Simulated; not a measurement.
The cation of C₂H₂N₂ (`C=NC#N`) at the neutral geometry.

```yaml
crystal:
  periodic: [false, false, false]
  atoms:
    - {symbol: C, position_ang: [-0.380809, 0.834407, -0.193571]}
    - {symbol: N, position_ang: [-0.552531, -0.423101, -0.196859]}
    - {symbol: C, position_ang: [0.426300, -1.233841, 0.208420]}
    - {symbol: N, position_ang: [1.207486, -2.018677, 0.538860]}
    - {symbol: H, position_ang: [0.544420, 1.316762, 0.128228]}
    - {symbol: H, position_ang: [-1.202766, 1.460450, -0.531278]}
basis:
  gaussian: {orbitals: def2-QZVPP}
total_charge: 1
magnetization: {spin_polarized: true, initial_magnetization: 1}
correlation: {method: mp2}
scf: {omitted_lower_state_checks: [cluster_reference]}
```

```sh
$ dft run in.yaml --threads 2 --pin off --events-out ev --progress --plain --max-ram 4352MiB
```

Output, abridged:

```
Functional definition: HF
1762 factors; integrals over basis functions are off by at most 6.4e-4 eV
mean field evaluation 1: about -5040.5633 eV, gradient 3.0e1 eV
mean field evaluation 2: about -5040.5678 eV, gradient 3.0e1 eV
mean field evaluation 4: about -5045.9836 eV, gradient 5.6e0 eV
mean field evaluation 8: about -5046.6940 eV, gradient 9.4e-1 eV
mean field evaluation 16: about -5046.8021 eV, gradient 1.6e-1 eV
mean field evaluation 32: about -5046.4327 eV, gradient 2.4e0 eV
mean field evaluation 96: about -5046.4223 eV, gradient 1.3e0 eV
mean field -5046.80546995 eV, -185.4666801730 hartree, gradient 2.3e-6 eV, S^2 1.153747; 10 other end points of the search recorded, 0 dependent functions left out
4 core orbitals not correlated: weight in the atoms' cores, before any rotation towards them, 1.000 or more for the frozen orbitals, at most 0.000 for the correlated occupied ones
reference -5046.80546995 eV, -185.4666801730 hartree; 10, 9 occupied and 274, 275 virtual orbitals, 1762 factors
second order -17.59454800 eV of doubles, -0.00000000 eV of singles
Total energy: -5064.40001795 eV, -186.1132678859 hartree
Checks for a lower state left out: cluster_reference
```

Hardware: 2 threads of an Arm Neoverse V2 on a shared host. Wall time 58 s, peak host memory 0.94 GiB.
